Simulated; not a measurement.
**Rock-salt YN: bulk modulus by level of theory**

No measured value is used here.

```
level (code)           value (GPa)  cell (Å³/atom)
---------------------  -----------  --------------
LDA                   182           14.00
PBE                   159           14.76
r²SCAN+rVV10          173           14.57
HSE06-D3(BJ)          184           14.11
Hartree–Fock            ?           15.27
```

### Question
Some entries are withheld; supply them.

### Answer

- Hartree–Fock, value (GPa): 171

Each level is taken at its own relaxed cell. Cutoffs and k meshes differ between the levels. The program's density-functional and Hartree–Fock values are scalar-relativistic unless marked +SOC, with PAW data made under PBE.
